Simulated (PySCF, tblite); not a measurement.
# C₂H₂O₂: changes of charge, part 2 of 3

tblite 0.8.0 and PySCF 2.14.0. Atoms count from 0.

### Step 14. Single point (C₂H₂O₂− (doublet)): CAM-B3LYP-D3(BJ)/ma-def2-TZVP

Geometry: PBE0-D3(BJ)/def2-SVP, that of another charge or spin state.

What the job is given:

```
{"job": {"kind": "sp", "xc": "CAM-B3LYP", "basis": "ma-def2-TZVP", "d3": "d3bj", "grid": 2}, "charge": -1, "multiplicity": 2}
O      0.886667    -1.236386    -0.819084
C      0.541955    -0.525349     0.083272
C     -0.539927     0.526710    -0.097674
O     -0.885254     1.237167     0.804908
H      0.972171    -0.570381     1.114785
H     -0.969641     0.572206    -1.129378
```

What it wrote:

```text
final grid: 55576 points
cycle   1  E = -227.8383176742  dE = -1.101e-02  |g| = 2.572e-01  |ddm| = 6.902e-01
cycle   2  E = -227.8405063774  dE = -2.189e-03  |g| = 2.642e-01  |ddm| = 4.626e-01
cycle   3  E = -227.8645854298  dE = -2.408e-02  |g| = 4.243e-02  |ddm| = 1.911e-01
cycle   4  E = -227.8652753993  dE = -6.900e-04  |g| = 4.853e-03  |ddm| = 2.483e-02
cycle   5  E = -227.8653125572  dE = -3.716e-05  |g| = 1.954e-03  |ddm| = 1.511e-02
cycle   6  E = -227.8653204898  dE = -7.933e-06  |g| = 4.849e-04  |ddm| = 8.886e-03
cycle   7  E = -227.8653209017  dE = -4.119e-07  |g| = 1.331e-04  |ddm| = 1.429e-03
cycle   8  E = -227.8653209377  dE = -3.602e-08  |g| = 3.441e-05  |ddm| = 4.400e-04
cycle   9  E = -227.8653209415  dE = -3.784e-09  |g| = 1.297e-05  |ddm| = 1.781e-04
converged SCF energy = -227.8653209415
```

It took 8.2 s on 1 thread of Arm Neoverse V1, shared host; peak memory 0.58 GiB.

### Step 15. Optimising the geometry with GFN2-xTB

This step treats C₂H₂O₂− (doublet), labelled `O=C[CH][O-]` (the label fixes atoms and charge, not where charge and spin sit).

What the job is given:

```
{"job": {"kind": "relax", "xc": "GFN2-xTB", "basis": "xTB"}, "charge": -1, "multiplicity": 2}
O      0.902900    -1.242500    -0.824400
C      0.531200    -0.516700     0.060300
C     -0.522500     0.519100    -0.094500
O     -0.887700     1.251800     0.784300
H      0.968900    -0.574200     1.126100
H     -0.980600     0.570500    -1.138200
```

What it wrote:

```text
step      E/eV     max force
  0    -369.40806    5.403
  1    -369.43974    4.430
  2    -369.72582    1.012
  3    -369.75129    0.475
  4    -369.75954    0.319
  5    -369.76693    0.103
  6    -369.76734    0.061
  7    -369.76768    0.046
  8    -369.76773    0.030
  9    -369.76784    0.033
 10    -369.76787    0.012
 11    -369.76788    0.010
 12    -369.76789    0.016
 13    -369.76791    0.027
 14    -369.76794    0.031
 15    -369.76796    0.019
 16    -369.76796    0.005
```

Hardware: 1 thread of Arm Neoverse V1, shared host.

The steps of the relaxation:

```tsv
step	energy from step 0 (eV)	largest force (eV/Å)
0	0.0000	5.4034
1	-0.0317	4.4300
2	-0.3178	1.0123
3	-0.3432	0.4752
4	-0.3515	0.3189
5	-0.3589	0.1028
6	-0.3593	0.0612
7	-0.3596	0.0461
8	-0.3597	0.0296
9	-0.3598	0.0335
10	-0.3598	0.0124
11	-0.3598	0.0102
12	-0.3598	0.0155
13	-0.3598	0.0269
14	-0.3599	0.0307
15	-0.3599	0.0191
16	-0.3599	0.0054
```

Close pairs (by a distance rule), those that changed most:

```tsv
bond	before (Å)	after (Å)	change (Å)
C1–C2	1.486	1.406	-0.080
C2–O3	1.201	1.263	+0.062
O0–C1	1.203	1.263	+0.060
C1–H4	1.154	1.113	-0.040
C2–H5	1.141	1.113	-0.028
```

The next job starts from the end point, and lists it.

### Step 16. Harmonic vibrations with GFN2-xTB

What the job is given:

```
{"job": {"kind": "ir", "xc": "GFN2-xTB", "basis": "xTB"}, "charge": -1, "multiplicity": 2}
O      0.915987    -1.272364    -0.837242
C      0.500547    -0.488229     0.061348
C     -0.496631     0.491074    -0.089813
O     -0.912406     1.275497     0.808219
H      0.945109    -0.552581     1.079958
H     -0.940390     0.554551    -1.108790
```

What it wrote:

```text
mode    cm-1     km/mol
  1     265.0     30.03
  2     341.9     30.57
  3     599.5      0.00
  4     781.5      0.00
  5     807.4      0.85
  6    1169.8      0.00
  7    1306.7     34.15
  8    1352.3      0.00
  9    1454.3    635.23
 10    1659.8      0.00
 11    2663.5    666.65
 12    2670.3      0.51
ZPE 90.152  H(298)-E 103.228  G(298)-E 22.130 kJ/mol  S 272.00 J/(mol K)
```

Hardware: 1 thread of Arm Neoverse V1, shared host.

Which atoms move in the most intense modes:

```tsv
cm⁻¹	km/mol	atoms
265	30.0	C2 23 %, C1 23 %, O3 22 %, O0 22 %
342	30.6	C2 22 %, C1 22 %, O0 21 %, O3 21 %
807	0.8	H4 43 %, H5 43 %
1307	34.1	H5 42 %, H4 42 %
1454	635.2	C1 29 %, C2 29 %, O0 20 %, O3 20 %
2664	666.6	H4 49 %, H5 44 %
2670	0.5	H5 50 %, H4 45 %
```

### Step 17. Relaxing the molecule at PBE0-D3(BJ)/def2-SVP

This step treats C₂H₂O₂− (doublet), labelled `O=C[CH][O-]` (the label fixes atoms and charge, not where charge and spin sit).

Settings changed since step 16:

```diff
@@ -1,2 +1,2 @@
-{"job": {"kind": "ir", "xc": "GFN2-xTB", "basis": "xTB"}, "charge": -1, "multiplicity": 2}
+{"job": {"xc": "PBE0", "basis": "def2-SVP", "d3": "d3bj", "grid": 1, "kind": "geom"}, "charge": -1, "multiplicity": 2}
 O      0.915987    -1.272364    -0.837242
```

What it wrote:

```text
step   0  E = -227.43055687  max force = 0.018471
step   1  E = -227.43164194  max force = 0.004629
step   2  E = -227.43159101  max force = 0.005049
step   3  E = -227.43169669  max force = 0.000612
step   4  E = -227.43169974  max force = 0.000239
optimisation converged
```

Wall time 8.5 s (1 thread of Arm Neoverse V1, shared host).

Relaxation path: (the energy doesn't fall at every step)

```tsv
step	energy from step 0 (eV)	largest force component (eV/Å)
0	0.0000	0.9498
1	-0.0295	0.2380
2	-0.0281	0.2596
3	-0.0310	0.0315
4	-0.0311	0.0123
```

Close pairs (by a distance rule), those that changed most:

```tsv
bond	before (Å)	after (Å)	change (Å)
C1–C2	1.406	1.429	+0.023
C2–H5	1.113	1.130	+0.017
C1–H4	1.113	1.130	+0.017
O0–C1	1.263	1.255	-0.008
C2–O3	1.263	1.255	-0.008
```

The final coordinates are the input of the step that follows.

```tsv
at the end point	value
point group (found at 0.08 Å tolerance)	C2h
rotational constants (GHz, main isotopes)	62.755, 4.591, 4.278
⟨S²⟩	0.759
```

### Step 18. Harmonic vibrations (C2H2O2− (doublet), O=C[CH][O-]): PBE0-D3(BJ)/def2-SVP

What the job is given:

```
{"job": {"xc": "PBE0", "basis": "def2-SVP", "d3": "d3bj", "grid": 2, "kind": "hessian"}, "charge": -1, "multiplicity": 2}
O      0.946888    -1.294438    -0.781925
C      0.508772    -0.493744     0.079409
C     -0.504197     0.496281    -0.109649
O     -0.942333     1.297009     0.751691
H      0.907940    -0.497724     1.136915
H     -0.903366     0.500264    -1.167144
```

What it wrote:

```text
coarse grid: 5584 points
cycle   1  E = -227.1748369703  dE =  5.337e-01  |g| = 7.296e-01  |ddm| = 1.937e+00
cycle   2  E = -226.6514012883  dE =  5.234e-01  |g| = 1.368e+00  |ddm| = 2.632e+00
cycle   3  E = -227.3827871575  dE = -7.314e-01  |g| = 1.010e-01  |ddm| = 1.864e+00
cycle   4  E = -227.3880168396  dE = -5.230e-03  |g| = 4.101e-02  |ddm| = 1.659e-01
cycle   5  E = -227.3889671478  dE = -9.503e-04  |g| = 9.607e-03  |ddm| = 4.801e-02
cycle   6  E = -227.3890690289  dE = -1.019e-04  |g| = 3.057e-03  |ddm| = 1.943e-02
cycle   7  E = -227.3890865228  dE = -1.749e-05  |g| = 3.827e-04  |ddm| = 1.170e-02
cycle   8  E = -227.3890865662  dE = -4.344e-08  |g| = 4.301e-04  |ddm| = 1.089e-03
final grid: 55576 points
cycle   9  E = -227.4316625705  dE =  1.722e-06  |g| = 6.776e-03  |ddm| = 1.017e-02
cycle  10  E = -227.4316185522  dE =  4.402e-05  |g| = 1.263e-02  |ddm| = 1.604e-02
cycle  11  E = -227.4316802777  dE = -6.173e-05  |g| = 1.666e-04  |ddm| = 1.096e-02
cycle  12  E = -227.4316802826  dE = -4.946e-09  |g| = 1.929e-04  |ddm| = 4.026e-04
cycle  13  E = -227.4316803001  dE = -1.747e-08  |g| = 4.843e-05  |ddm| = 2.506e-04
cycle  14  E = -227.4316803022  dE = -2.139e-09  |g| = 2.022e-05  |ddm| = 1.042e-04
cycle  15  E = -227.4316803026  dE = -3.919e-10  |g| = 4.409e-06  |ddm| = 4.148e-05
cycle  16  E = -227.4316803026  dE = -2.575e-11  |g| = 6.179e-07  |ddm| = 1.270e-05
converged SCF energy = -227.4316803026

mode    cm-1
  1     302.6
  2     356.3
  3     626.6
  4     859.7
  5     890.1
  6    1207.7
  7    1292.2
  8    1350.5
  9    1552.7
 10    1721.8
 11    2780.1
 12    2805.7
ZPE 94.182  H(298)-E 106.930  G(298)-E 26.380 kJ/mol  S 270.17 J/(mol K)
```

Wall time 54 s (1 thread of Arm Neoverse V1, shared host); peak memory 1 GiB.

Zero-point energy 94.18 kJ/mol (xTB gave 90.15).

### Step 19. Single point (C2H2O2): CAM-B3LYP-D3(BJ)/ma-def2-TZVP

Geometry: PBE0-D3(BJ)/def2-SVP, that of another charge or spin state.

What the job is given:

```
{"job": {"kind": "sp", "xc": "CAM-B3LYP", "basis": "ma-def2-TZVP", "d3": "d3bj", "grid": 2}, "charge": 0, "multiplicity": 1}
O      0.946888    -1.294438    -0.781925
C      0.508772    -0.493744     0.079409
C     -0.504197     0.496281    -0.109649
O     -0.942333     1.297009     0.751691
H      0.907940    -0.497724     1.136915
H     -0.903366     0.500264    -1.167144
```

What it wrote:

```text
coarse grid: 5584 points
cycle   1  E = -227.5611293473  dE =  6.384e-01  |g| = 1.114e+00  |ddm| = 1.886e+00
cycle   2  E = -226.8945609632  dE =  6.666e-01  |g| = 2.253e+00  |ddm| = 1.804e+00
cycle   3  E = -227.8140867492  dE = -9.195e-01  |g| = 7.505e-02  |ddm| = 1.155e+00
cycle   4  E = -227.8150446852  dE = -9.579e-04  |g| = 2.736e-02  |ddm| = 6.635e-02
cycle   5  E = -227.8152026439  dE = -1.580e-04  |g| = 7.442e-03  |ddm| = 2.087e-02
cycle   6  E = -227.8152150478  dE = -1.240e-05  |g| = 2.327e-03  |ddm| = 8.289e-03
cycle   7  E = -227.8152165336  dE = -1.486e-06  |g| = 2.862e-04  |ddm| = 3.183e-03
final grid: 55576 points
cycle   8  E = -227.8138621417  dE = -1.273e-05  |g| = 1.856e-03  |ddm| = 1.504e-02
cycle   9  E = -227.8138615352  dE =  6.065e-07  |g| = 2.592e-03  |ddm| = 2.082e-03
cycle  10  E = -227.8138627541  dE = -1.219e-06  |g| = 4.991e-04  |ddm| = 1.408e-03
cycle  11  E = -227.8138627929  dE = -3.882e-08  |g| = 9.401e-05  |ddm| = 2.471e-04
cycle  12  E = -227.8138627950  dE = -2.156e-09  |g| = 2.326e-05  |ddm| = 1.057e-04
converged SCF energy = -227.8138627950
```

Wall time 3.6 s (1 thread of Arm Neoverse V1, shared host); peak memory 0.54 GiB.

### Step 20. Single point (C2H2O2− (doublet), O=C[CH][O-]): CAM-B3LYP-D3(BJ)/ma-def2-TZVP

Geometry: PBE0-D3(BJ)/def2-SVP.

What the job is given:

```
{"job": {"kind": "sp", "xc": "CAM-B3LYP", "basis": "ma-def2-TZVP", "d3": "d3bj", "grid": 2}, "charge": -1, "multiplicity": 2}
O      0.946888    -1.294438    -0.781925
C      0.508772    -0.493744     0.079409
C     -0.504197     0.496281    -0.109649
O     -0.942333     1.297009     0.751691
H      0.907940    -0.497724     1.136915
H     -0.903366     0.500264    -1.167144
```

What it wrote:

```text
final grid: 55576 points
cycle   1  E = -227.8519085443  dE = -1.243e-02  |g| = 2.642e-01  |ddm| = 6.513e-01
cycle   2  E = -227.8531570345  dE = -1.248e-03  |g| = 2.775e-01  |ddm| = 4.337e-01
cycle   3  E = -227.8787964133  dE = -2.564e-02  |g| = 5.064e-02  |ddm| = 1.854e-01
cycle   4  E = -227.8797951905  dE = -9.988e-04  |g| = 5.124e-03  |ddm| = 2.906e-02
cycle   5  E = -227.8798414336  dE = -4.624e-05  |g| = 2.306e-03  |ddm| = 1.259e-02
cycle   6  E = -227.8798516601  dE = -1.023e-05  |g| = 5.974e-04  |ddm| = 6.716e-03
cycle   7  E = -227.8798524417  dE = -7.816e-07  |g| = 1.613e-04  |ddm| = 1.573e-03
cycle   8  E = -227.8798525118  dE = -7.007e-08  |g| = 4.026e-05  |ddm| = 6.022e-04
cycle   9  E = -227.8798525169  dE = -5.122e-09  |g| = 1.322e-05  |ddm| = 1.834e-04
converged SCF energy = -227.8798525169
```

It took 7.4 s on 1 thread of Arm Neoverse V1, shared host; peak memory 0.57 GiB.

### Step 21. Changes of charge: CAM-B3LYP-D3(BJ)/ma-def2-TZVP

This step combines the energies above: geometries from PBE0-D3(BJ)/def2-SVP, zero-point and thermal terms from PBE0-D3(BJ)/def2-SVP.

What the job is given:

```
{"job": {"kind": "rx", "dirs": [1, -1], "geom": {"xc": "PBE0", "basis": "def2-SVP", "d3": "d3bj", "grid": 1}, "hess": 1, "level": {"xc": "CAM-B3LYP", "basis": "ma-def2-TZVP", "d3": "d3bj"}}, "charge": 0, "multiplicity": 1}
O      0.886667    -1.236386    -0.819084
C      0.541955    -0.525349     0.083272
C     -0.539927     0.526710    -0.097674
O     -0.885254     1.237167     0.804908
H      0.972171    -0.570381     1.114785
H     -0.969641     0.572206    -1.129378
```

Output (the driver's rows laid out field by field):

```text
ionisation and electron attachment, CAM-B3LYP-D3(BJ)/ma-def2-TZVP // PBE0-D3(BJ)/def2-SVP

row 1
  change                  oxidation
  charge                  1
  multiplicity            2
  vertical_ev             10.688
  vertical_s2             0.76
  formula                 C2H2O2
  smiles                  O=CC=[O+]
  kept                    yes
  pieces                  1
  point_group             C2
  adiabatic_electronic_ev 10.2163
  adiabatic_ev            10.1433
  free_energy_ev          10.1031
  s2                      0.761
  bonds_moved             1 2 1.52 1.733; 2 3 1.199 1.159; 0 1 1.199 1.159
  spin_on                 0 O 0.364; 3 O 0.364; 4 H 0.087; 5 H 0.087
  charge_moved            0 O 0.283; 3 O 0.283; 5 H 0.139; 4 H 0.138
  vertical_back_ev        9.6303
  relaxation_parent_ev    0.586
  relaxation_ion_ev       0.4718
  reorganisation_ev       1.0578

row 2
  change                  reduction
  charge                  -1
  multiplicity            2
  vertical_ev             0.9341
  vertical_s2             0.758
  formula                 C2H2O2
  smiles                  O=C[CH][O-]
  kept                    yes
  pieces                  1
  point_group             C2h
  adiabatic_electronic_ev 1.3296
  adiabatic_ev            1.3726
  free_energy_ev          1.3799
  s2                      0.761
  bonds_moved             1 2 1.52 1.429; 2 3 1.199 1.255; 0 1 1.199 1.255; 1 4 1.119 1.13
  spin_on                 3 O 0.314; 0 O 0.314; 2 C 0.194; 1 C 0.194
  charge_moved            3 O -0.259; 0 O -0.259; 2 C -0.16; 1 C -0.16
  vertical_back_ev        1.7957
  relaxation_parent_ev    0.4661
  relaxation_ion_ev       0.3954
  reorganisation_ev       0.8615
```

Run time: 3.6 min. Hardware: 1 thread of Arm Neoverse V1, shared host; peak memory 0.57 GiB.

Energy taken up on oxidation, or given off on reduction (eV; adiabatic with zero-point energy):

```tsv
change	product	vertical	adiabatic	free energy	reorganisation	⟨S²⟩
oxidation (multiplicity 2)	O=CC=[O+]	10.69	10.14	10.10	1.06	0.76
reduction (multiplicity 2)	O=C[CH][O-]	0.93	1.37	1.38	0.86	0.76
```

On oxidation to multiplicity 2 charge changes most on O0 (+0.28 e), O3 (+0.28 e), H5 (+0.14 e); the spin sits on O0 (0.36), O3 (0.36), H4 (0.09); the bond C1–C2 goes from 1.520 to 1.733 Å.

On reduction to multiplicity 2 charge changes most on O3 (-0.26 e), O0 (-0.26 e), C2 (-0.16 e); the spin sits on O3 (0.31), O0 (0.31), C2 (0.19); the bond C1–C2 goes from 1.520 to 1.429 Å.

### Step 22. Single point (C₂H₂O₂): M06-L/aug-cc-pVDZ

Geometry: PBE0-D3(BJ)/def2-SVP.

What the job is given:

```
{"job": {"kind": "sp", "xc": "M06-L", "basis": "aug-cc-pVDZ", "grid": 4}, "charge": 0, "multiplicity": 1}
O      0.886667    -1.236386    -0.819084
C      0.541955    -0.525349     0.083272
C     -0.539927     0.526710    -0.097674
O     -0.885254     1.237167     0.804908
H      0.972171    -0.570381     1.114785
H     -0.969641     0.572206    -1.129378
```

What it wrote:

```text
coarse grid: 25664 points
cycle   1  E = -227.6511306094  dE =  6.513e-01  |g| = 9.455e-01  |ddm| = 5.546e+00
cycle   2  E = -226.5383262116  dE =  1.113e+00  |g| = 2.495e+00  |ddm| = 3.724e+00
cycle   3  E = -227.8250420146  dE = -1.287e+00  |g| = 1.097e-01  |ddm| = 2.788e+00
cycle   4  E = -227.8270314527  dE = -1.989e-03  |g| = 6.914e-02  |ddm| = 3.752e-01
cycle   5  E = -227.8282880855  dE = -1.257e-03  |g| = 5.696e-03  |ddm| = 1.578e-01
cycle   6  E = -227.8282957846  dE = -7.699e-06  |g| = 6.132e-04  |ddm| = 2.099e-02
final grid: 145152 points
cycle   7  E = -227.8272777736  dE = -3.835e-06  |g| = 3.431e-03  |ddm| = 3.648e-02
cycle   8  E = -227.8272682661  dE =  9.507e-06  |g| = 7.837e-03  |ddm| = 1.221e-02
cycle   9  E = -227.8272799214  dE = -1.166e-05  |g| = 1.022e-03  |ddm| = 8.587e-03
cycle  10  E = -227.8272801836  dE = -2.623e-07  |g| = 6.398e-05  |ddm| = 1.881e-03
cycle  11  E = -227.8272801841  dE = -4.673e-10  |g| = 4.841e-05  |ddm| = 1.727e-04
converged SCF energy = -227.8272801841
```

Run time: 11 s. Hardware: 1 thread of Arm Neoverse V1, shared host; peak memory 0.46 GiB.

### Step 23. Single point (C2H2O2+ (doublet)): M06-L/aug-cc-pVDZ

Geometry: PBE0-D3(BJ)/def2-SVP, that of another charge or spin state.

Settings changed since step 22:

```diff
@@ -1,2 +1,2 @@
-{"job": {"kind": "sp", "xc": "M06-L", "basis": "aug-cc-pVDZ", "grid": 4}, "charge": 0, "multiplicity": 1}
+{"job": {"kind": "sp", "xc": "M06-L", "basis": "aug-cc-pVDZ", "grid": 4}, "charge": 1, "multiplicity": 2}
 O      0.886667    -1.236386    -0.819084
```

What it wrote:

```text
final grid: 145152 points
cycle   1  E = -227.3990863863  dE =  2.351e-02  |g| = 3.884e-01  |ddm| = 9.234e-01
cycle   2  E = -227.0736297035  dE =  3.255e-01  |g| = 9.671e-01  |ddm| = 1.460e+00
cycle   3  E = -227.4488216497  dE = -3.752e-01  |g| = 1.291e-01  |ddm| = 1.103e+00
cycle   4  E = -227.4569291540  dE = -8.108e-03  |g| = 1.445e-02  |ddm| = 2.438e-01
cycle   5  E = -227.4561320622  dE =  7.971e-04  |g| = 4.398e-02  |ddm| = 7.663e-02
cycle   6  E = -227.4570482562  dE = -9.162e-04  |g| = 3.683e-03  |ddm| = 6.156e-02
cycle   7  E = -227.4570575975  dE = -9.341e-06  |g| = 8.046e-04  |ddm| = 8.564e-03
cycle   8  E = -227.4570588287  dE = -1.231e-06  |g| = 2.463e-04  |ddm| = 3.873e-03
cycle   9  E = -227.4570589808  dE = -1.522e-07  |g| = 7.205e-05  |ddm| = 1.578e-03
cycle  10  E = -227.4570589875  dE = -6.686e-09  |g| = 2.935e-05  |ddm| = 3.201e-04
converged SCF energy = -227.4570589875
```

Wall time 24 s (1 thread of Arm Neoverse V1, shared host); peak memory 0.45 GiB.

### Step 24. Single point (C2H2O2): M06-L/aug-cc-pVDZ

Geometry: PBE0-D3(BJ)/def2-SVP, that of another charge or spin state.

What the job is given:

```
{"job": {"kind": "sp", "xc": "M06-L", "basis": "aug-cc-pVDZ", "grid": 4}, "charge": 0, "multiplicity": 1}
O      0.997122    -1.181979    -0.802253
C      0.766033    -0.437230     0.055616
C     -0.632291     0.569061    -0.131732
O     -1.321122     0.688142     0.793089
H      1.273207    -0.258021     1.035803
H     -0.715869     0.969251    -1.172381
```

What it wrote:

```text
coarse grid: 25664 points
cycle   1  E = -227.6279465004  dE =  6.681e-01  |g| = 9.536e-01  |ddm| = 5.292e+00
cycle   2  E = -226.4787749863  dE =  1.149e+00  |g| = 2.541e+00  |ddm| = 3.612e+00
cycle   3  E = -227.8007724648  dE = -1.322e+00  |g| = 1.212e-01  |ddm| = 2.671e+00
cycle   4  E = -227.8034965103  dE = -2.724e-03  |g| = 7.100e-02  |ddm| = 3.796e-01
cycle   5  E = -227.8048117022  dE = -1.315e-03  |g| = 7.630e-03  |ddm| = 1.533e-01
cycle   6  E = -227.8048230980  dE = -1.140e-05  |g| = 4.667e-03  |ddm| = 2.471e-02
cycle   7  E = -227.8048264528  dE = -3.355e-06  |g| = 2.415e-03  |ddm| = 7.691e-03
final grid: 145152 points
cycle   8  E = -227.8041550225  dE =  2.040e-06  |g| = 6.495e-03  |ddm| = 3.115e-02
cycle   9  E = -227.8041140062  dE =  4.102e-05  |g| = 1.581e-02  |ddm| = 2.320e-02
cycle  10  E = -227.8041631302  dE = -4.912e-05  |g| = 9.810e-04  |ddm| = 1.659e-02
cycle  11  E = -227.8041633830  dE = -2.528e-07  |g| = 5.627e-05  |ddm| = 1.880e-03
cycle  12  E = -227.8041633836  dE = -5.529e-10  |g| = 3.408e-05  |ddm| = 1.802e-04
converged SCF energy = -227.8041633836
```

Run time: 11 s. Hardware: 1 thread of Arm Neoverse V1, shared host; peak memory 0.45 GiB.

### Step 25. Single point (C2H2O2+ (doublet), O=CC=[O+]): M06-L/aug-cc-pVDZ

Geometry: PBE0-D3(BJ)/def2-SVP.

Settings changed since step 24:

```diff
@@ -1,2 +1,2 @@
-{"job": {"kind": "sp", "xc": "M06-L", "basis": "aug-cc-pVDZ", "grid": 4}, "charge": 0, "multiplicity": 1}
+{"job": {"kind": "sp", "xc": "M06-L", "basis": "aug-cc-pVDZ", "grid": 4}, "charge": 1, "multiplicity": 2}
 O      0.997122    -1.181979    -0.802253
```

What it wrote:

```text
final grid: 145152 points
cycle   1  E = -227.4331920698  dE = -2.695e-04  |g| = 2.843e-01  |ddm| = 7.896e-01
cycle   2  E = -227.3199279853  dE =  1.133e-01  |g| = 6.061e-01  |ddm| = 1.035e+00
cycle   3  E = -227.4558277528  dE = -1.359e-01  |g| = 1.411e-01  |ddm| = 7.110e-01
cycle   4  E = -227.4650339315  dE = -9.206e-03  |g| = 6.612e-03  |ddm| = 2.047e-01
cycle   5  E = -227.4650638207  dE = -2.989e-05  |g| = 3.483e-03  |ddm| = 2.212e-02
cycle   6  E = -227.4650599695  dE =  3.851e-06  |g| = 5.160e-03  |ddm| = 9.795e-03
cycle   7  E = -227.4650716619  dE = -1.169e-05  |g| = 1.012e-03  |ddm| = 6.980e-03
cycle   8  E = -227.4650725381  dE = -8.762e-07  |g| = 2.879e-04  |ddm| = 2.592e-03
cycle   9  E = -227.4650726602  dE = -1.222e-07  |g| = 7.207e-05  |ddm| = 1.261e-03
cycle  10  E = -227.4650726698  dE = -9.597e-09  |g| = 1.647e-05  |ddm| = 3.704e-04
converged SCF energy = -227.4650726698
```

Wall time 25 s (1 thread of Arm Neoverse V1, shared host); peak memory 0.45 GiB.

### Step 26. Single point (C₂H₂O₂− (doublet)): M06-L/aug-cc-pVDZ

Geometry: PBE0-D3(BJ)/def2-SVP, that of another charge or spin state.

What the job is given:

```
{"job": {"kind": "sp", "xc": "M06-L", "basis": "aug-cc-pVDZ", "grid": 4}, "charge": -1, "multiplicity": 2}
O      0.886667    -1.236386    -0.819084
C      0.541955    -0.525349     0.083272
C     -0.539927     0.526710    -0.097674
O     -0.885254     1.237167     0.804908
H      0.972171    -0.570381     1.114785
H     -0.969641     0.572206    -1.129378
```

What it wrote:

```text
final grid: 145152 points
cycle   1  E = -227.5870667291  dE =  2.268e-01  |g| = 6.030e-01  |ddm| = 3.306e+01
cycle   2  E = -227.4471450697  dE =  1.399e-01  |g| = 9.218e-01  |ddm| = 3.312e+01
cycle   3  E = -227.8282820800  dE = -3.811e-01  |g| = 2.031e-01  |ddm| = 1.352e+00
cycle   4  E = -227.8462726093  dE = -1.799e-02  |g| = 1.337e-01  |ddm| = 4.529e-01
cycle   5  E = -227.8539700905  dE = -7.697e-03  |g| = 2.470e-02  |ddm| = 3.712e-01
cycle   6  E = -227.8544477235  dE = -4.776e-04  |g| = 3.173e-03  |ddm| = 2.010e-01
cycle   7  E = -227.8544626137  dE = -1.489e-05  |g| = 1.557e-03  |ddm| = 4.125e-02
cycle   8  E = -227.8544636759  dE = -1.062e-06  |g| = 1.741e-03  |ddm| = 1.759e-02
cycle   9  E = -227.8544650503  dE = -1.374e-06  |g| = 4.504e-04  |ddm| = 4.279e-03
cycle  10  E = -227.8544651799  dE = -1.296e-07  |g| = 5.214e-05  |ddm| = 2.623e-03
cycle  11  E = -227.8544651823  dE = -2.446e-09  |g| = 3.423e-05  |ddm| = 6.269e-04
converged SCF energy = -227.8544651823
```

Wall time 28 s (1 thread of Arm Neoverse V1, shared host); peak memory 0.45 GiB.

(Part 2 of 3 ends here.)
